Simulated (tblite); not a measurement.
FLi, triplet, at the geometry of the source list (GFN-xTB shapes and energies of metal compounds can be far from the true ones) (a higher spin typed on purpose: for a closed-shell molecule this is an excited state); GFN1-xTB run with tblite 0.6.0.

Here is a job for tblite.
```
$ tblite run mol.xyz --method gfn1 --charge 0 --spin 2 --guess eeq --json tblite.json --no-restart

# file mol.xyz
2

Li    -0.40640000    -0.33510000    -0.54900000
F      0.40640000     0.33510000     0.54900000
```

It wrote (shortened):

```
xTB calculator
 | screened Coulomb repulsion
 | Coulomb electrostatics
 |  * isotropic Klopman-Ohno-Mataga-Nishimoto electrostatics
 |  * onsite third-order electrostatics
 | DFT-D3(BJ) dispersion correction

halogen bonding energy    0.0000000000000E+00 Eh
repulsion energy          1.1825609954419E-02 Eh
dispersion energy        -8.1995745154166E-05 Eh
number of electrons       8.0000000000000E+00 e
integral cutoff           4.0000000000000E+01 bohr

------------------------------------------------------------
  cycle        total energy    energy error   density error
------------------------------------------------------------
      1     -5.047295656251  -5.0590393E+00   6.7552359E-01
      2     -5.236023302697  -1.8872765E-01   2.0718172E-01
      3     -5.242210319905  -6.1870172E-03   9.3565081E-02
      4     -5.242784091070  -5.7377116E-04   1.9446669E-02
      5     -5.242834145963  -5.0054892E-05   2.4251572E-03
      6     -5.242834998676  -8.5271332E-07   4.6632032E-05
      7     -5.242834998836  -1.6030022E-10   2.8718037E-05
      8     -5.242834998936  -9.9382724E-11   3.4866993E-09
------------------------------------------------------------

electronic energy        -5.2545786131450E+00 Eh
total energy             -5.2428349989357E+00 Eh

Post processing:
 | Mayer-Wiberg bond orders

[Info] JSON dump of results written to 'tblite.json'
```
